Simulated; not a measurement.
# H11O5+: geometry at several levels, part 2 of 2

Wanted for H11O5+: geometry at several levels. Charge +1.

Gaussian bases. The steps go on from the part before.

**5. Relaxation, LDA/def2-SVP**

Input file input.yaml:

```yaml
crystal:
  periodic: [false, false, false]
  atoms:
    - { symbol: O, position_ang: [2.10822525, -0.2111664, 1.65719584] }
    - { symbol: O, position_ang: [-2.47794213, -0.94612516, -1.65104207] }
    - { symbol: O, position_ang: [1.59633082, -0.01418703, -1.07509159] }
    - { symbol: O, position_ang: [-0.61024585, 0.38957746, 1.78266116] }
    - { symbol: O, position_ang: [-0.79337899, 0.73586591, -0.71131805] }
    - { symbol: H, position_ang: [2.31027631, -1.12182264, 1.95608199] }
    - { symbol: H, position_ang: [2.78615663, 0.3422711, 2.09565004] }
    - { symbol: H, position_ang: [-3.26385095, -0.58535543, -2.10486398] }
    - { symbol: H, position_ang: [-2.22524548, -1.73640008, -2.16502563] }
    - { symbol: H, position_ang: [1.98483459, -0.09153106, -0.16635685] }
    - { symbol: H, position_ang: [2.2329485, 0.50072081, -1.60591653] }
    - { symbol: H, position_ang: [0.35008544, 0.22369186, 1.95999041] }
    - { symbol: H, position_ang: [-0.90442918, 1.05853139, 2.42914026] }
    - { symbol: H, position_ang: [-0.81593881, 0.64682134, 0.33311479] }
    - { symbol: H, position_ang: [0.18644651, 0.47719931, -0.96660063] }
    - { symbol: H, position_ang: [-1.44320266, 0.04547863, -1.11768915] }
total_charge: 1
basis:
  gaussian: { orbitals: def2-SVP }
hamiltonian:
  xc: lda
relax:
  f_tol: 0.004
  max_steps: 150
```

Launch:

```
$ dft run input.yaml --threads 4 --pin off --max-ram 10240MiB --backend cpu --events-out ev --progress --plain --runs-dir out
```

What it wrote:

```text
Warning: RAYON_NUM_THREADS=4 ignored (pool sized by the plan → 4); use --threads N
The last accepted step is kept in <dir> (removed where the run ends without a failure and the disk answers)
Engine: dft, aarch64-unknown-linux-gnu
Functional definition: SPW92
  exchange = slater_x
  correlation = pw_c
1353 factors; their error is unknown
mean field evaluation 1: about -10296.9556 eV, gradient 1.3e2 eV
mean field evaluation 2: about -10241.3244 eV, gradient 2.2e2 eV
mean field evaluation 4: about -10326.0115 eV, gradient 1.4e1 eV
mean field evaluation 8: about -10326.3058 eV, gradient 1.9e-1 eV
mean field evaluation 16: about -10326.2706 eV, gradient 7.0e-5 eV
mean field -10326.27059113 eV, -379.4834448263 hartree, gradient 7.0e-5 eV, S^2 0.000000; 0 other end points of the search recorded, 0 dependent functions left out
the calculation of the forces begins
reference -10326.27062737 eV, -379.4834461583 hartree; 25, 25 occupied and 100, 100 virtual orbitals, 1353 factors
relax step   1: F+E_penalty+E_count = -10326.27059113 eV  Δ(F+E_penalty+E_count) = +0.000e0 eV  max|allowed force component| = 3.156e-1 eV/Å  Δτ_max = 0.0000 Å  (26 SCF iters, accepted)
these checks for a lower state are left out or cut short: starts, cluster_reference, orbital_swaps, neighbouring_geometries, increment
1353 factors; their error is unknown
mean field -10326.32020744 eV, -379.4852681921 hartree, gradient 1.4e-5 eV, S^2 0.000000; 0 other end points of the search recorded, 0 dependent functions left out
the calculation of the forces begins
reference -10326.32024338 eV, -379.4852695131 hartree; 25, 25 occupied and 100, 100 virtual orbitals, 1353 factors
relax step   2: F+E_penalty+E_count = -10326.32020744 eV  Δ(F+E_penalty+E_count) = -4.962e-2 eV  max|allowed force component| = 2.644e-1 eV/Å  Δτ_max = 0.0717 Å  (28 SCF iters, accepted)
these checks for a lower state are left out or cut short: starts, cluster_reference, orbital_swaps, neighbouring_geometries, increment
1353 factors; their error is unknown
mean field -10326.33507802 eV, -379.4858146761 hartree, gradient 1.5e-5 eV, S^2 0.000000; 0 other end points of the search recorded, 0 dependent functions left out
the calculation of the forces begins
reference -10326.33511387 eV, -379.4858159934 hartree; 25, 25 occupied and 100, 100 virtual orbitals, 1353 factors
relax step   3: F+E_penalty+E_count = -10326.33507802 eV  Δ(F+E_penalty+E_count) = -1.487e-2 eV  max|allowed force component| = 9.664e-2 eV/Å  Δτ_max = 0.0503 Å  (28 SCF iters, accepted)
these checks for a lower state are left out or cut short: starts, cluster_reference, orbital_swaps, neighbouring_geometries, increment
1353 factors; their error is unknown
mean field evaluation 32: about -10326.3666 eV, gradient 1.1e0 eV
mean field -10326.33640555 eV, -379.4858634618 hartree, gradient 1.7e-5 eV, S^2 0.000000; 0 other end points of the search recorded, 0 dependent functions left out
the calculation of the forces begins
reference -10326.33644147 eV, -379.4858647818 hartree; 25, 25 occupied and 100, 100 virtual orbitals, 1353 factors
relax step   4: F+E_penalty+E_count = -10326.33640555 eV  Δ(F+E_penalty+E_count) = -1.328e-3 eV  max|allowed force component| = 4.717e-2 eV/Å  Δτ_max = 0.0219 Å  (28 SCF iters, accepted)
these checks for a lower state are left out or cut short: starts, cluster_reference, orbital_swaps, neighbouring_geometries, increment
1353 factors; their error is unknown
mean field -10326.33793315 eV, -379.4859196000 hartree, gradient 1.5e-5 eV, S^2 0.000000; 0 other end points of the search recorded, 0 dependent functions left out
the calculation of the forces begins
reference -10326.33796922 eV, -379.4859209256 hartree; 25, 25 occupied and 100, 100 virtual orbitals, 1353 factors
relax step   5: F+E_penalty+E_count = -10326.33793315 eV  Δ(F+E_penalty+E_count) = -1.528e-3 eV  max|allowed force component| = 1.643e-2 eV/Å  Δτ_max = 0.0602 Å  (28 SCF iters, accepted)
these checks for a lower state are left out or cut short: starts, cluster_reference, orbital_swaps, neighbouring_geometries, increment
1353 factors; their error is unknown
mean field -10326.33827386 eV, -379.4859321209 hartree, gradient 1.6e-5 eV, S^2 0.000000; 0 other end points of the search recorded, 0 dependent functions left out
the calculation of the forces begins
reference -10326.33830996 eV, -379.4859334475 hartree; 25, 25 occupied and 100, 100 virtual orbitals, 1353 factors
relax step   6: F+E_penalty+E_count = -10326.33827386 eV  Δ(F+E_penalty+E_count) = -3.407e-4 eV  max|allowed force component| = 8.432e-2 eV/Å  Δτ_max = 0.0604 Å  (27 SCF iters, accepted)
these checks for a lower state are left out or cut short: starts, cluster_reference, orbital_swaps, neighbouring_geometries, increment
1353 factors; their error is unknown
mean field -10326.33858156 eV, -379.4859434288 hartree, gradient 1.6e-5 eV, S^2 0.000000; 0 other end points of the search recorded, 0 dependent functions left out
the calculation of the forces begins
reference -10326.33861764 eV, -379.4859447545 hartree; 25, 25 occupied and 100, 100 virtual orbitals, 1353 factors
relax step   7: F+E_penalty+E_count = -10326.33858156 eV  Δ(F+E_penalty+E_count) = -3.077e-4 eV  max|allowed force component| = 1.943e-2 eV/Å  Δτ_max = 0.0172 Å  (28 SCF iters, accepted)
these checks for a lower state are left out or cut short: starts, cluster_reference, orbital_swaps, neighbouring_geometries, increment
1353 factors; their error is unknown
mean field evaluation 64: about -10326.3388 eV, gradient 4.4e-4 eV
mean field -10326.33879752 eV, -379.4859513651 hartree, gradient 1.6e-5 eV, S^2 0.000000; 0 other end points of the search recorded, 0 dependent functions left out
the calculation of the forces begins
reference -10326.33883357 eV, -379.4859526899 hartree; 25, 25 occupied and 100, 100 virtual orbitals, 1353 factors
relax step   8: F+E_penalty+E_count = -10326.33879752 eV  Δ(F+E_penalty+E_count) = -2.160e-4 eV  max|allowed force component| = 7.943e-3 eV/Å  Δτ_max = 0.0286 Å  (27 SCF iters, accepted)
these checks for a lower state are left out or cut short: starts, cluster_reference, orbital_swaps, neighbouring_geometries, increment
1353 factors; their error is unknown
mean field -10326.33889270 eV, -379.4859548629 hartree, gradient 1.6e-5 eV, S^2 0.000000; 0 other end points of the search recorded, 0 dependent functions left out
the calculation of the forces begins
reference -10326.33892875 eV, -379.4859561875 hartree; 25, 25 occupied and 100, 100 virtual orbitals, 1353 factors
relax step   9: F+E_penalty+E_count = -10326.33889270 eV  Δ(F+E_penalty+E_count) = -9.518e-5 eV  max|allowed force component| = 6.545e-2 eV/Å  Δτ_max = 0.0472 Å  (27 SCF iters, accepted)
these checks for a lower state are left out or cut short: starts, cluster_reference, orbital_swaps, neighbouring_geometries, increment
1353 factors; their error is unknown
mean field -10326.33896859 eV, -379.4859576518 hartree, gradient 6.4e-6 eV, S^2 0.000000; 0 other end points of the search recorded, 0 dependent functions left out
the calculation of the forces begins
reference -10326.33900464 eV, -379.4859589766 hartree; 25, 25 occupied and 100, 100 virtual orbitals, 1353 factors
relax step  10: F+E_penalty+E_count = -10326.33896859 eV  Δ(F+E_penalty+E_count) = -7.589e-5 eV  max|allowed force component| = 1.331e-2 eV/Å  Δτ_max = 0.0027 Å  (23 SCF iters, accepted)
these checks for a lower state are left out or cut short: starts, cluster_reference, orbital_swaps, neighbouring_geometries, increment
1353 factors; their error is unknown
mean field -10326.33899472 eV, -379.4859586121 hartree, gradient 1.5e-5 eV, S^2 0.000000; 0 other end points of the search recorded, 0 dependent functions left out
the calculation of the forces begins
reference -10326.33903078 eV, -379.4859599373 hartree; 25, 25 occupied and 100, 100 virtual orbitals, 1353 factors
relax step  11: F+E_penalty+E_count = -10326.33899472 eV  Δ(F+E_penalty+E_count) = -2.613e-5 eV  max|allowed force component| = 4.338e-3 eV/Å  Δτ_max = 0.0062 Å  (28 SCF iters, accepted)
these checks for a lower state are left out or cut short: starts, cluster_reference, orbital_swaps, neighbouring_geometries, increment
1353 factors; their error is unknown
mean field -10326.33900997 eV, -379.4859591725 hartree, gradient 1.5e-5 eV, S^2 0.000000; 0 other end points of the search recorded, 0 dependent functions left out
the calculation of the forces begins
reference -10326.33904605 eV, -379.4859604984 hartree; 25, 25 occupied and 100, 100 virtual orbitals, 1353 factors
relax step  12: F+E_penalty+E_count = -10326.33900997 eV  Δ(F+E_penalty+E_count) = -1.525e-5 eV  max|allowed force component| = 1.764e-3 eV/Å  Δτ_max = 0.0115 Å  (28 SCF iters, accepted)
1353 factors; their error is unknown
mean field evaluation 96: about -10297.3092 eV, gradient 1.3e2 eV
mean field -10326.33900997 eV, -379.4859591725 hartree, gradient 1.5e-5 eV, S^2 0.000000; 1 other end points of the search recorded, 0 dependent functions left out
the calculation of the forces begins
reference -10326.33904605 eV, -379.4859604984 hartree; 25, 25 occupied and 100, 100 virtual orbitals, 1353 factors
Total energy: -10326.33904605 eV, -379.4859604984 hartree
Atom 0 at     2.098106    -0.137495     1.635093 Å, force     0.000518    -0.000736     0.000098 eV/Å
Atom 1 at    -2.523187    -0.847717    -1.715125 Å, force     0.001399    -0.001034     0.000502 eV/Å
Atom 2 at     1.593789    -0.008037    -0.992745 Å, force    -0.000052     0.000767    -0.000743 eV/Å
Atom 3 at    -0.535255     0.329791     1.749415 Å, force    -0.000215     0.000412     0.000382 eV/Å
Atom 4 at    -0.782875     0.628042    -0.694521 Å, force    -0.001257    -0.001726     0.000079 eV/Å
Atom 5 at     2.333711    -1.041701     1.937386 Å, force     0.000186     0.000387     0.000194 eV/Å
Atom 6 at     2.748787     0.461251     2.060595 Å, force    -0.000450    -0.000237    -0.000194 eV/Å
Atom 7 at    -3.188857    -0.429553    -2.295190 Å, force    -0.001764     0.001353    -0.001241 eV/Å
Atom 8 at    -2.425879    -1.771900    -2.014409 Å, force     0.000097    -0.000567     0.000168 eV/Å
Atom 9 at     1.961483    -0.047311    -0.065469 Å, force    -0.000154     0.000276     0.000569 eV/Å
Atom 10 at     2.220039     0.495586    -1.547461 Å, force    -0.000327    -0.000552     0.000096 eV/Å
Atom 11 at     0.443282     0.204193     1.897844 Å, force     0.000153     0.000301    -0.000021 eV/Å
Atom 12 at    -0.870521     0.961616     2.413928 Å, force     0.000097    -0.000489    -0.000318 eV/Å
Atom 13 at    -0.798773     0.549494     0.358240 Å, force     0.000510     0.000670    -0.000646 eV/Å
Atom 14 at     0.211804     0.390439    -0.948069 Å, force     0.000250     0.000024     0.000378 eV/Å
Atom 15 at    -1.464584    -0.023129    -1.129582 Å, force     0.001006     0.001150     0.000695 eV/Å
Dipole moment:     0.501094    -0.099377     0.231682 e Å
```

Run time: 9.1 s. Hardware: 4 threads of Arm Neoverse V2, shared host; peak memory 0.15 GiB.

Step by step:

```
step  energy from step 1 (eV)  largest force component (eV/Å)
   1                   0.0000                          0.3156
   2                  -0.0496                          0.2644
   3                  -0.0645                          0.0966
   4                  -0.0658                          0.0472
   5                  -0.0673                          0.0164
   6                  -0.0677                          0.0843
   7                  -0.0680                          0.0194
   8                  -0.0682                          0.0079
   9                  -0.0683                          0.0654
  10                  -0.0684                          0.0133
  11                  -0.0684                          0.0043
  12                  -0.0684                          0.0018
```

Step 1 is the start.

Before: Bond lengths: O1–H6 0.980 Å, O1–H7 0.979 Å, O2–H8 0.977 Å, O2–H9 0.976 Å, O3–H10 0.991 Å, O3–H11 0.976 Å, O4–H12 0.991 Å, O4–H13 0.976 Å, O5–H14 1.048 Å, O5–H15 1.045 Å, O5–H16 1.032 Å. Angles: H6–O1–H7 104.2°, H8–O2–H9 105.2°, H10–O3–H11 106.5°, H12–O4–H13 106.8°, H14–O5–H15 104.0°, H14–O5–H16 108.8°, H15–O5–H16 109.2°.

After: Bond lengths: O1–H6 0.982 Å, O1–H7 0.981 Å, O2–H8 0.977 Å, O2–H9 0.976 Å, O3–H10 0.998 Å, O3–H11 0.976 Å, O4–H12 0.998 Å, O4–H13 0.976 Å, O5–H14 1.056 Å, O5–H15 1.054 Å, O5–H16 1.038 Å. Angles: H6–O1–H7 105.6°, H8–O2–H9 106.9°, H10–O3–H11 108.2°, H12–O4–H13 108.5°, H14–O5–H15 103.7°, H14–O5–H16 111.2°, H15–O5–H16 112.2°.

**6. Relaxation, PBE-D4/def2-SVP**

Changes to input.yaml since step 5:

```diff
@@ -23,3 +23,4 @@
 hamiltonian:
-  xc: lda
+  xc: pbe
+  dispersion: d4
 relax:
```

Launch:

```
$ dft run input.yaml --threads 4 --pin off --max-ram 10240MiB --backend cpu --events-out ev --progress --plain --runs-dir out
```

What it wrote (excerpt; [...] marks lines left out):

```text
Warning: RAYON_NUM_THREADS=4 ignored (pool sized by the plan → 4); use --threads N
[...]
[... 1 set-up line as earlier in the session ...]
[...]
1353 factors; their error is unknown
[...]
mean field -10390.52003618 eV, -381.8445683820 hartree, gradient 6.0e-5 eV, S^2 0.000000; 0 other end points of the search recorded, 0 dependent functions left out
[...]
reference -10390.52007477 eV, -381.8445698002 hartree; 25, 25 occupied and 100, 100 virtual orbitals, 1353 factors
relax step   1: F+E_penalty+E_count = -10390.66217431 eV  Δ(F+E_penalty+E_count) = +0.000e0 eV  max|allowed force component| = 1.281e-2 eV/Å  Δτ_max = 0.0000 Å  (26 SCF iters, accepted)
[...]
relax step   3: F+E_penalty+E_count = -10390.66236757 eV  Δ(F+E_penalty+E_count) = -7.437e-5 eV  max|allowed force component| = 6.785e-2 eV/Å  Δτ_max = 0.0500 Å  (27 SCF iters, accepted)
[...]
Atom 6 at     2.789204     0.415589     2.090864 Å, force    -0.000347    -0.000097    -0.000283 eV/Å
Atom 7 at    -3.226722    -0.507917    -2.237316 Å, force     0.000036     0.000087     0.000162 eV/Å
Atom 8 at    -2.327585    -1.762477    -2.068675 Å, force     0.000101    -0.000371    -0.000106 eV/Å
Atom 9 at     1.996619    -0.092652    -0.159418 Å, force     0.000129     0.000624    -0.000099 eV/Å
Atom 10 at     2.230755     0.481203    -1.607754 Å, force     0.000174    -0.000099     0.000233 eV/Å
Atom 11 at     0.359123     0.200345     1.964515 Å, force     0.000427     0.000354    -0.000221 eV/Å
Atom 12 at    -0.921689     0.992567     2.435040 Å, force    -0.000005    -0.000023    -0.000082 eV/Å
Atom 13 at    -0.813022     0.612519     0.336125 Å, force     0.000703     0.000324    -0.000388 eV/Å
Atom 14 at     0.190344     0.448602    -0.963208 Å, force    -0.000124    -0.000259     0.000363 eV/Å
Atom 15 at    -1.449832     0.043396    -1.123689 Å, force    -0.001077    -0.001008    -0.000792 eV/Å
Dipole moment:     0.452604    -0.038187     0.150962 e Å
```

It took 13 s on 4 threads of Arm Neoverse V2, shared host; peak memory 0.16 GiB.

Relaxation path:

| step | energy from step 1 (eV) | largest force component (eV/Å) |
| --- | --- | --- |
| 1 | 0.0000 | 0.0128 |
| 2 | -0.0001 | 0.0093 |
| 3 | -0.0002 | 0.0679 |
| 4 | -0.0003 | 0.0220 |
| 5 | -0.0004 | 0.0037 |
| 6 | -0.0005 | 0.0157 |
| 7 | -0.0005 | 0.0443 |
| 8 | -0.0006 | 0.0157 |
| 9 | -0.0006 | 0.0040 |
| 10 | -0.0006 | 0.0039 |
| 11 | -0.0006 | 0.0011 |

Step 1 is the start.

Before: Bond lengths: O1–H6 0.980 Å, O1–H7 0.979 Å, O2–H8 0.977 Å, O2–H9 0.976 Å, O3–H10 0.991 Å, O3–H11 0.976 Å, O4–H12 0.991 Å, O4–H13 0.976 Å, O5–H14 1.048 Å, O5–H15 1.045 Å, O5–H16 1.032 Å. Angles: H6–O1–H7 104.2°, H8–O2–H9 105.2°, H10–O3–H11 106.5°, H12–O4–H13 106.8°, H14–O5–H15 104.0°, H14–O5–H16 108.8°, H15–O5–H16 109.2°.

After: Bond lengths: O1–H6 0.979 Å, O1–H7 0.979 Å, O2–H8 0.976 Å, O2–H9 0.976 Å, O3–H10 0.991 Å, O3–H11 0.976 Å, O4–H12 0.991 Å, O4–H13 0.976 Å, O5–H14 1.048 Å, O5–H15 1.045 Å, O5–H16 1.031 Å. Angles: H6–O1–H7 104.2°, H8–O2–H9 105.4°, H10–O3–H11 106.4°, H12–O4–H13 106.7°, H14–O5–H15 104.1°, H14–O5–H16 108.9°, H15–O5–H16 109.7°.

**7. Geometries side by side**

```csv
level,O1–H6 (Å),O1–H7 (Å),rotational constants (MHz),CPU time
HF/STO-3G,0.9840,0.9843,"3901.2, 1451.5, 1149.5",19 s
HF/6-31G*,0.9515,0.9513,"3353.7, 1175.4, 942.72",36 s
LDA/def2-SVP,0.9821,0.9813,"3703.4, 1349.5, 1080.7",33 s
PBE-D4/def2-SVP,0.9794,0.9788,"3383.7, 1333.5, 1058.9",47 s
```

Constants are for the commonest isotopes at the equilibrium geometry; times are CPU times of the relaxations.

**8. Outcome**

This closing draws on all 2 parts.

```
                quantity    value
O1–H6 at PBE-D4/def2-SVP  0.979 Å
O1–H7 at PBE-D4/def2-SVP  0.979 Å
```

The O1–H6 distance spreads over 0.032 Å, from HF/6-31G* (shortest) to HF/STO-3G.
